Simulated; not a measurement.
# hcp Zr: work function of the (10-10) face by level of theory

No measured value is used here.

| level (code) | value (eV) |
|---|---|
| LDA | 3.71 |
| r²SCAN | 3.35 |

Computed faces are unreconstructed. Of the two possible terminations of this face, both slabs have the one with the wider spacing between the two outermost layers. On hcp metals this is normally the less stable one, so the values needn't hold for the face as it usually occurs. The slabs are ten layers thick and relaxed. Under LDA the layer spacings shift much more than under r²SCAN, and even in the middle of the slab they stay clearly off those of bulk hcp. The two values therefore differ in structure as well as in functional, and the LDA one needn't hold for a thick crystal. Values are at the level's own equilibrium cell. The program's density-functional and Hartree–Fock values are scalar-relativistic unless marked +SOC, with PAW data made under PBE.

The program is a first-principles code.
